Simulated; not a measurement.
System: isobutene, C4H8 (charge 0, singlet). SMILES: C=C(C)C
Geometry from a B3LYP-D3(BJ)/def2-TZVP optimisation:
```
C
C 1 1.3301
H 2 1.0831 1 121.53
H 2 1.0831 3 116.94 1 -180.00
C 1 1.5018 2 122.22 3 0.00
H 5 1.0896 1 111.83 2 0.00
H 5 1.0944 6 108.38 1 122.37
H 5 1.0944 6 108.38 7 115.25
C 1 1.5018 2 122.22 3 -180.00
H 9 1.0896 1 111.83 2 0.00
H 9 1.0944 10 108.38 1 122.37
H 9 1.0944 10 108.38 11 115.25
```

Wanted: enthalpy of formation at 298 K, in kcal/mol. Conventions: dispersion terms only where a functional's name holds one; non-relativistic; no spin-orbit coupling; UHF or UKS for open shells. First-principles rows: single points at B3LYP-D3(BJ) geometries, with unscaled harmonic terms from B3LYP/6-31G* at its own minima, enthalpies of formation by atomisation with measured atoms.

```tsv
species	coefficient	E at HF/STO-3G, Eh	E at PBE0/def2-TZVPD, Eh	H(298 K) - E, kcal/mol
C=C(C)C	+1	-154.24423	-157.08077	72.00
C atom	-4	-37.19839	-37.80543	-
H atom	-8	-0.46658	-0.50104	-
```

The atoms take no thermal term, since their enthalpies of formation at 0 K are used: the result is the sum of coefficient times E, plus the molecule's thermal term, plus number times (enthalpy of formation minus H(298) - H(0)) over the atoms. Measured values of the atoms (G2/97 table in ASE), kcal/mol:

```json
[
 {"atom": "C", "number": "4", "enthalpy of formation of the gas at 0 K": "169.98", "H(298) - H(0) of the element's standard state": "0.25"},
 {"atom": "H", "number": "8", "enthalpy of formation of the gas at 0 K": "51.63", "H(298) - H(0) of the element's standard state": "1.01"}
]
```

Measured values: Active Thermochemical Tables 1.112 (ions: stationary electron), as tabulated in the package chemicals; they hold spin-orbit and core effects, anharmonicity.  Value to compare with, the measured value: -4.2 kcal/mol. 1 Eh = 627.5095 kcal/mol.

Task: Compute it at each level from the table, and compare with the measured value.

Result: 
- HF/STO-3G: the sum of coefficient times E is -1.71803 Eh, or -1078.08 kcal/mol; the thermal terms add 72.00; the atoms' measured terms add 1083.88. Result: 77.8 kcal/mol. Its error against the measured value is 82.0 kcal/mol.
- PBE0/def2-TZVPD: the sum of coefficient times E is -1.85073 Eh, or -1161.35 kcal/mol; the thermal terms add 72.00; the atoms' measured terms add 1083.88. Result: -5.5 kcal/mol. Its error against the measured value is -1.3 kcal/mol.
